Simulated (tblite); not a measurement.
Species: C₂H₂F₂N (doublet state).
Geometry (GFN2-xTB, Å), atoms numbered from 1 in this order:
```
atom  x, y, z in Å
N1     1.7134    0.2514    0.8335
C2     0.9129   -0.0538   -0.0244
C3    -0.6180    0.0697    0.0907
F4    -1.1791   -1.1413   -0.0895
F5    -1.0777    0.8668   -0.8927
H6     1.1825   -0.4623   -1.0077
H7    -0.9307    0.4744    1.0629
```

Computed geometry: GFN2-xTB, gas phase. This method treats the open shell by occupation alone, without spin polarisation.

Masses are those of the commonest isotopes; rigid-rotor values at the optimised geometry. The values belong to one conformer with, in the numbering `[N:1]=[CH:2][CH:3]([F:4])[F:5]`, N1–C2–C3–F4 -122°.

**Question.** Give the principal moments of inertia and the rotational constants in cm⁻¹.

**Answer.** Ia = 52.29, Ib = 126.22, Ic = 162.99 u·Å²; 505379 MHz·u·Å²/I gives 9665, 4004 and 3101 MHz, that is A = 0.32240, B = 0.13356, C = 0.10343 cm⁻¹.

**Question.** Classify the top.

**Answer.** An asymmetric top. Ray's parameter κ = (2B − A − C)/(A − C) = -0.725; −1 is the prolate and +1 the oblate limit.

**Question.** Is it planar, by Δ = Ic − Ia − Ib?

**Answer.** Not planar: Δ = Ic − Ia − Ib = -15.52 u·Å². For a rigid frame Δ = −2 Σ m c², so Σ m c² = 7.76 u·Å² lies off the ab plane: 4.20 from hydrogen and 3.56 from heavier atoms. The atom farthest from that plane is 1.46 Å away.

**Question.** Give the other two planar moments, Paa and Pbb, and the rms extents of the mass along the axes.

**Answer.** Paa = Σ m a² = (Ib + Ic − Ia)/2 = 118.46 and Pbb = Σ m b² = (Ia + Ic − Ib)/2 = 44.53 u·Å². With the mass M = 78.02 u, the rms extents √(P/M) along a, b and c are 1.23, 0.76, 0.32 Å.

**Question.** List the rotational levels J(Ka,Kc) to J = 2 (cm⁻¹).

**Answer.** Above 0(0,0):
J = 1: 1(0,1) 0.2370, 1(1,1) 0.4258, 1(1,0) 0.4560
J = 2: 2(0,2) 0.7076, 2(1,2) 0.8697, 2(1,1) 0.9601, 2(2,1) 1.5266, 2(2,0) 1.5299
The levels of one J sum to (2J + 1)J(J + 1)(A + B + C)/3.

**Question.** Estimate the classical rotational partition function at 10 K, 25 K and 500 K.

**Answer.** Point group Cs, symmetry number σ = 1; q = (√π/σ)·√((kT/h)³/(ABC)), k/h = 20836.6 MHz/K: 487 at 10 K, 1920 at 25 K, 172000 at 500 K.

For this open shell read J as N, the rotation without spin; fine and hyperfine splittings come on top. Its GFN2-xTB frequencies are all real (lowest 56 cm⁻¹). These are rigid-rotor constants of the computed structure; measured ground-state constants (B0) also hold zero-point vibration.

Wall times with 7 atoms in the input: GFN2-xTB geometry optimisation, 0.04 s; GFN2-xTB harmonic vibrations run, 0.06 s. They ran on one thread of Arm Neoverse V2. The times give a sense of scale, and aren't a controlled comparison. The hosts were shared, so the times are rough.
